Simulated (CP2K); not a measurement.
# PM6 run of C2H5B (SMILES BC=C)

Aim: the vertical ionisation energy of C2H5B at PM6, from 2 runs. 

Program for the calculation: CP2K 2026.2.

3 further runs of the same task are left out: 1 that didn't finish, 2 set aside as unsound or not needed.

**1. The molecule**

C2H5B: 8 atoms, total charge 0, spin state singlet. As SMILES, `BC=C`. Geometry: relaxed at PBE0-D4/def2-TZVP.

Bond lengths: B1–C2 1.534 Å, C2–C3 1.339 Å, B1–H4 1.199 Å, B1–H5 1.197 Å, C2–H6 1.089 Å, C3–H7 1.086 Å, C3–H8 1.087 Å. Angles: B1–C2–C3 120.5°, B1–C2–H6 121.7°, C3–C2–H6 117.7°, C2–B1–H4 118.7°, C2–B1–H5 122.0°, C2–C3–H7 120.6°, C2–C3–H8 123.0°, H4–B1–H5 119.3°, H7–C3–H8 116.4°.

**2. The energy at PM6**

mol.inp

```
&GLOBAL
  PROJECT mol
  RUN_TYPE ENERGY
  PRINT_LEVEL MEDIUM
&END GLOBAL

&FORCE_EVAL
  METHOD Quickstep
  &DFT
    CHARGE 0
    MULTIPLICITY 1
    &QS
      METHOD PM6
      EPS_DEFAULT 1.0E-10
      &SE
        &COULOMB
          CUTOFF [angstrom] 50
          RC_RANGE [angstrom] 0
        &END COULOMB
        &EXCHANGE
          CUTOFF [angstrom] 50
          RC_RANGE [angstrom] 0
        &END EXCHANGE
      &END SE
    &END QS
    &POISSON
      PERIODIC NONE
      POISSON_SOLVER ANALYTIC
    &END POISSON
    &SCF
      SCF_GUESS ATOMIC
      EPS_SCF 1.0E-06
      MAX_SCF 50
      &OT ON
        MINIMIZER CG
        PRECONDITIONER FULL_ALL
      &END OT
      &OUTER_SCF
        EPS_SCF 1.0E-06
        MAX_SCF 5
      &END OUTER_SCF
    &END SCF
    &PRINT
      &MOMENTS
        PERIODIC F
        REFERENCE COM
        MAX_MOMENT 1
      &END MOMENTS
      &MO_CUBES
        NLUMO 1
        NHOMO -1
        WRITE_CUBE F
      &END MO_CUBES
      &HIRSHFELD OFF
      &END HIRSHFELD
    &END PRINT
  &END DFT
  &SUBSYS
    &CELL
      ABC [angstrom] 14.3 15.8 14.6
      PERIODIC NONE
    &END CELL
    &COORD
      B     -0.619200     0.876300    -0.693900
      C      0.322000     0.273500     0.357500
      C      0.459500    -1.054300     0.465500
      H     -1.226400     0.135900    -1.414800
      H     -0.762800     2.058300    -0.813400
      H      0.897400     0.899500     1.037300
      H     -0.092700    -1.722500    -0.189400
      H      1.114300    -1.523800     1.195500
    &END COORD
    &TOPOLOGY
      &CENTER_COORDINATES
      &END CENTER_COORDINATES
    &END TOPOLOGY
  &END SUBSYS
&END FORCE_EVAL
```

Started as:

```bash
$ OMP_NUM_THREADS=1 cp2k.psmp mol.inp > mol.out
```

Standard output (excerpt; [...] marks lines left out):

```text
CP2K| version string:                                       CP2K version 2026.2
[...]
 GLOBAL| Method name                                                        CP2K
[...]
 GLOBAL| Run type                                                         ENERGY
[...]
                             - Atoms:                                          8
[...]
                             - Spherical basis functions:                     17
[...]
 Number of electrons:                                                         16
[...]
     1 OT CG       0.15E+00    0.0     0.37136282       -10.4162214837 -1.04E+01
[...]
    44 OT CG       0.11E+00    0.0     0.00000097       -13.4734270061 -1.25E-11
  *** SCF run converged in    44 steps ***
  Core-core repulsion energy [eV]:                            714.92764007140386
  Core Hamiltonian energy [eV]:                              -561.60238451208500
  Two-electron integral energy [eV]:                        -1039.91169937324730
  Electronic energy [eV]:                                   -1081.55823419870876
  Total energy [eV]:                                         -366.63059412730479
  Atomic reference energy [eV]:                               368.17690675209599
  Heat of formation [kcal/mol]:                                35.65881907230919
[...]
 SE_DIPOLE| Moment [Debye]         -0.35913408       0.75987378      -0.38232694
 SE_DIPOLE| Derivative [a.u.]       0.00000000       0.00000000       0.00000000
 *** WARNING in qs_scf_post_se.F:140 :: Printing of MO cube files not ***
 *** implemented for Semi-Empirical method.                           ***
 ENERGY| Total FORCE_EVAL ( QS ) energy [hartree]            -13.473427006137690
[...]
```

Run time: 0.54 s. Hardware: 1 thread of Arm Neoverse V2, shared host.

**3. The doublet cation at the same level**

run.inp

```
&GLOBAL
  PROJECT run
  RUN_TYPE ENERGY
  PRINT_LEVEL MEDIUM
&END GLOBAL

&FORCE_EVAL
  METHOD QUICKSTEP
  &DFT
    CHARGE 1
    MULTIPLICITY 2
    LSD T
    ! Quickstep
    &QS
      METHOD PM6
      EPS_DEFAULT 1.0E-10
      &SE
        &COULOMB
          CUTOFF [angstrom] 50
          RC_RANGE [angstrom] 0
        &END COULOMB
        &EXCHANGE
          CUTOFF [angstrom] 50
          RC_RANGE [angstrom] 0
        &END EXCHANGE
      &END SE
    &END QS
    ! no periodic images
    &POISSON
      PERIODIC NONE
      POISSON_SOLVER ANALYTIC
    &END POISSON
    ! self-consistent field
    &SCF
      SCF_GUESS ATOMIC
      EPS_SCF 1.0E-06
      MAX_SCF 50
      &OT ON
        MINIMIZER CG
        PRECONDITIONER FULL_ALL
      &END OT
      &OUTER_SCF
        EPS_SCF 1.0E-06
        MAX_SCF 5
      &END OUTER_SCF
    &END SCF
    &PRINT
      &MOMENTS
        PERIODIC F
        REFERENCE COM
        MAX_MOMENT 1
      &END MOMENTS
      &MO_CUBES
        NLUMO 1
        NHOMO -1
        WRITE_CUBE F
      &END MO_CUBES
      &HIRSHFELD OFF
      &END HIRSHFELD
    &END PRINT
  &END DFT
  &SUBSYS
    &CELL
      ABC [angstrom] 14.3 15.8 14.6
      PERIODIC NONE
    &END CELL
    &COORD
      B     -0.619200     0.876300    -0.693900
      C      0.322000     0.273500     0.357500
      C      0.459500    -1.054300     0.465500
      H     -1.226400     0.135900    -1.414800
      H     -0.762800     2.058300    -0.813400
      H      0.897400     0.899500     1.037300
      H     -0.092700    -1.722500    -0.189400
      H      1.114300    -1.523800     1.195500
    &END COORD
    &TOPOLOGY
      &CENTER_COORDINATES
      &END CENTER_COORDINATES
    &END TOPOLOGY
  &END SUBSYS
&END FORCE_EVAL
```

Started as:

```bash
$ OMP_NUM_THREADS=1 cp2k.psmp -i run.inp > run.out 2>&1
```

Standard output (excerpt; [...] marks lines left out):

```text
CP2K| version string:                                       CP2K version 2026.2
[...]
 GLOBAL| Method name                                                        CP2K
[...]
 GLOBAL| Run type                                                         ENERGY
[...]
                             - Atoms:                                          8
[...]
                             - Spherical basis functions:                     17
[...]
 Number of electrons:                                                          8
[...]
     1 OT CG       0.15E+00    0.0     0.18677898       -10.0640612765 -1.01E+01
[...]
    18 OT CG       0.15E+01    0.0     0.00000067       -13.0880821016 -3.07E-10
  *** SCF run converged in    18 steps ***
  Core-core repulsion energy [eV]:                            714.92764007140386
  Core Hamiltonian energy [eV]:                              -530.35755568054196
  Two-electron integral energy [eV]:                        -1081.42982080824981
  Electronic energy [eV]:                                   -1071.07246608466676
  Total energy [eV]:                                         -356.14482601326290
  Atomic reference energy [eV]:                               368.17690675209599
  Heat of formation [kcal/mol]:                               277.46639537874171
[...]
 SE_DIPOLE| Moment [Debye]         -1.18775381       1.71443153      -1.29196674
 SE_DIPOLE| Derivative [a.u.]       0.00000000       0.00000000       0.00000000
 *** WARNING in qs_scf_post_se.F:140 :: Printing of MO cube files not ***
 *** implemented for Semi-Empirical method.                           ***
 ENERGY| Total FORCE_EVAL ( QS ) energy [hartree]            -13.088082101618422
[...]
```

Wall time 1.2 s (1 thread of Arm Neoverse V2, shared host).

**4. What came out**

At PM6:

| quantity | value |
| --- | --- |
| singlet C2H5B: total energy | -13.47343 Eh |
| singlet C2H5B: dipole moment | 0.92 D |
| singlet C2H5B: heat of formation | 35.7 kcal/mol |
| doublet cation: total energy | -13.08808 Eh |
| doublet cation: heat of formation | 277.5 kcal/mol |
| vertical ionisation energy (to the doublet cation) | 10.486 eV |

What this shows: Removing an electron at fixed nuclei costs 10.49 eV (1012 kJ/mol).
